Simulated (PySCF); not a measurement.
**Telling isomers of C9H10N2 apart by NMR**

PySCF calculation with geometry: GFN2-xTB and GIAO PBE0/pcSseg-1 shieldings; single conformer, rapidly exchanging positions averaged, no solvent model, non-relativistic.

Referencing at the same level of theory: 1H and 13C against TMS. Where no couplings were computed, multiplicities follow the n + 1 count of equivalent neighbours, and m marks all less simple cases (inequivalent or close neighbours, rings, F or P nearby). Shifts are as computed. Against solution values, carbons near 30 ppm lie about +3 ppm off and those near 130 ppm about +5 ppm. Of 1211 compounds with measured shifts, 218 miss one by over three times the rms of a fit or turn the order of signals round; such compounds aren't used in these exercises.

(1) Tabulate the signals of `C#CCn1nc(C=C)cc1C`, `C#Cc1cnncc1C(C)C`, `CN(C)c1ccc(C#N)cc1` and their relative energies.

(2) What is the quickest way to tell C#CCn1nc(C=C)cc1C from CN(C)c1ccc(C#N)cc1?

(3) What is the quickest way to tell C#Cc1cnncc1C(C)C from CN(C)c1ccc(C#N)cc1?

(4) What is the quickest way to tell C#CCn1nc(C=C)cc1C from C#Cc1cnncc1C(C)C?

Answers

(1) 
| SMILES | carbon types | δC | δH | E rel. (kcal/mol) |
| --- | --- | --- | --- | --- |
| C#CCn1nc(C=C)cc1C | 3×C 3×CH 2×CH2 1×CH3 | 154.5, 143.1, 138.9, 118.3, 108.8, 83.6, 80.9, 41.8, 13.3 | 6.93 (m, 1H), 6.57 (s, 1H), 5.90 (m, 1H), 5.50 (m, 1H), 4.89 (d, 2H), 2.59 (s, 3H), 1.80 (t, 1H) | 56.3 |
| C#Cc1cnncc1C(C)C | 3×C 4×CH 2×CH3 | 157.4, 153.6, 153.4, 122.7, 98.8, 83.6, 33.9, 25.4 | 9.57 (s, 1H), 9.49 (s, 1H), 3.55 (sept, 1H), 3.31 (s, 1H), 1.31 (d, 6H) | 55.4 |
| CN(C)c1ccc(C#N)cc1 | 3×C 4×CH 2×CH3 | 153.1, 141.2, 125.5, 113.9, 103.0, 42.7 | 7.82 (d, 2H), 6.58 (d, 2H), 3.17 (s, 6H) | 0.0 |

Energies are electronic energies at PBE0/pcSseg-1 on these geometries, without zero-point or thermal terms, each for the one conformer computed, which needn't be the lowest.

(2) Count the carbon signals: 9 against 6. The first has a terminal =CH2 carbon at 118.3 ppm, the second a methyl carbon bonded to N (CH3) at 42.7 ppm. Their most deshielded carbons lie at 154.5 and 153.1 ppm. In the proton spectra the most deshielded non-exchanging signals are 6.93 (m, 1H) and 7.82 (d, 2H).

(3) Count the carbon signals: 8 against 6. The first has an sp3 CH on an aromatic ring at 33.9 ppm, the second a substituted aromatic carbon (C) at 103.0 ppm. Their most deshielded carbons lie at 157.4 and 153.1 ppm. In the proton spectra the most deshielded non-exchanging signals are 9.57 (s, 1H) and 7.82 (d, 2H).

(4) Count the carbon signals: 9 against 8. The first has a terminal =CH2 carbon at 118.3 ppm, the second an sp3 CH on an aromatic ring at 33.9 ppm. Their most deshielded carbons lie at 154.5 and 157.4 ppm. In the proton spectra the most deshielded non-exchanging signals are 6.93 (m, 1H) and 9.57 (s, 1H).

Time and hardware: 3 timed runs behind this (PBE0/pcSseg-1 NMR shielding; inputs of 21 atoms) took 55 s to 2.5 min of wall time each, on one thread (processor not recorded).
